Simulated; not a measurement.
Input for the program: R-CCSD(T)/aug-cc-pVDZ on F2H2 (a complex), monomers drawn apart or pushed together.

Input:
```yaml
crystal:
  periodic: [false, false, false]
  atoms:
    - {symbol: F, position_ang: [-0.00194010, -0.04565024, 0.24123662]}
    - {symbol: H, position_ang: [-0.53058077, -0.70195368, -0.14684528]}
    - {symbol: F, position_ang: [-0.15283945, -0.36094559, 3.20683509]}
    - {symbol: H, position_ang: [-0.00767798, -0.13914262, 2.31348198]}
basis:
  gaussian:
    orbitals: aug-cc-pVDZ
magnetization: {spin_polarized: false}
correlation: {method: ccsd_t, electrons: outside_noble_gas}
scf: {lower_state_search: off}
```

The head of its log:

```
WARN dft: RAYON_NUM_THREADS=2 ignored (pool sized by the plan → 2); use --threads N
Functional definition: HF
these checks for a lower state are left out or cut short: stability, starts, cluster_reference, orbital_swaps, neighbouring_geometries, increment
integrals: 0.03 GiB planned
584 factors; integrals over basis functions are off by at most 1.1e-3 eV
mean field: 0.09 GiB planned
mean field evaluation 1: about -5442.4799 eV, gradient 3.3e1 eV
mean field evaluation 2: about -5442.4797 eV, gradient 3.3e1 eV
mean field evaluation 4: about -5444.2205 eV, gradient 1.6e0 eV
mean field evaluation 8: about -5444.2296 eV, gradient 7.3e-5 eV
mean field -5444.22961528 eV, -200.0717481303 hartree, gradient 2.5e-6 eV, S^2 0.000000; 0 other end points of the search recorded, 0 dependent functions left out
2 core orbitals not correlated
reference -5444.22961528 eV, -200.0717481303 hartree; 8, 8 occupied and 54, 54 virtual orbitals, 584 factors
```

### Question
Predict the final total energy.

### Answer
-200.5342 hartree (reference determinant -200.0717, T1 diagnostic 0.013).
